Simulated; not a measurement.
# AlH4N: test of scalar relativity

A script is to give a test of scalar relativity; the system is AlH4N.

Computed with an electronic-structure code through its Python package. The levels of theory stand in the script.

## (1) The structure

Bond lengths: N1–Al2 1.949 Å, N1–H3 0.966 Å, N1–H4 1.014 Å, Al2–H5 1.610 Å, Al2–H6 1.606 Å. Angles: N1–Al2–H5 119.7°, N1–Al2–H6 120.4°, H5–Al2–H6 119.9°, Al2–N1–H3 107.2°, Al2–N1–H4 104.2°, H3–N1–H4 110.4°.

The script holds or builds the structure itself.

## (2) The code

Input file x2c.py:

```python
"""Scalar relativity in AlH4N."""

import dft as az
from ase import Atoms
import numpy as np

atoms = Atoms(["N", "Al", "H", "H", "H", "H"], positions=[
    [-0.2053, -1.1553, -0.0852],
    [-0.0833, 0.7894, -0.1257],
    [0.6225, -1.5004, -0.4444],
    [-0.2838, -1.3792, 0.9003],
    [0.1724, 1.5433, -1.5255],
    [-0.1804, 1.6383, 1.2343],
])
alh4n = az.Crystal.molecule_from_ase(atoms)

model = alh4n.calculation().functional("PBE0").forces()
# a set contracted for a scalar-relativistic Hamiltonian goes with the relativistic run
sets = {"none": "cc-pVTZ", "scalar": "cc-pVTZ-DK"}
found = {kind: model.basis(gaussian=basis).pseudopotentials(relativity=kind).run().report for kind, basis in sets.items()}
for kind, each in found.items():
    dipole = 4.803205 * np.linalg.norm(each["charge_distribution"]["dipole_moment_e_ang"])
    print(f"{kind:7s} E = {each['free_energy_ev']:.4f} eV  dipole {dipole:.3f} D  largest force component {np.abs(each['forces_ev_ang']).max():.4f} eV/A")
print(f"relativity lowers the total energy by {found['none']['free_energy_ev'] - found['scalar']['free_energy_ev']:.3f} eV")
```

## (3) What the engine is handed

The package turns the script's settings into the engine's input (first run):

```yaml
crystal:
  periodic: [false, false, false]
  atoms:
    - { symbol: "N", position_ang: [-0.2053, -1.1553, -0.0852] }
    - { symbol: Al, position_ang: [-0.0833, 0.7894, -0.1257] }
    - { symbol: H, position_ang: [0.6225, -1.5004, -0.4444] }
    - { symbol: H, position_ang: [-0.2838, -1.3792, 0.9003] }
    - { symbol: H, position_ang: [0.1724, 1.5433, -1.5255] }
    - { symbol: H, position_ang: [-0.1804, 1.6383, 1.2343] }
basis:
  gaussian:
    orbitals: cc-pVTZ
hamiltonian:
  xc: pbe0
  pseudopotentials:
    relativity: none
output:
  forces: true
```

## (4) Running it

Launch:

```
$ python x2c.py
```

Output:

```text
none    E = -8147.9697 eV  dipole 1.044 D  largest force component 3.7875 eV/A
scalar  E = -8160.7177 eV  dipole 1.042 D  largest force component 3.7848 eV/A
relativity lowers the total energy by 12.748 eV
```

Wall time 3.6 s (1 thread of Arm Neoverse V2, shared host); peak memory 0.24 GiB.

## (5) What changed from run to run

The engine's inputs for the other runs:

Run 2, against run 1:

```diff
@@ -12 +12 @@
-    orbitals: cc-pVTZ
+    orbitals: cc-pVTZ-DK
@@ -16 +16 @@
-    relativity: none
+    relativity: scalar
```

## (6) The runs side by side

One row for each of the 2 runs:

```tsv
run	basis	relativity	energy (eV)	SCF cycles	CPU time (s)
1	cc-pVTZ	none	-8147.9697	14	1.6
2	cc-pVTZ-DK	scalar	-8160.7177	14	1.6
```

## (7) Outcome

| quantity | value |
| --- | --- |
| relativistic lowering of the total energy | 12.748 eV |
| runs compared | 2 |

The total moves by -12.7 eV, nearly all in the cores, and the dipole stays at 1.04 D. The geometry is a force-field or estimated start, not a minimum of this method. The basis set changes with the Hamiltonian (a set recontracted for scalar relativity), and most of the change in the total lies in the cores.
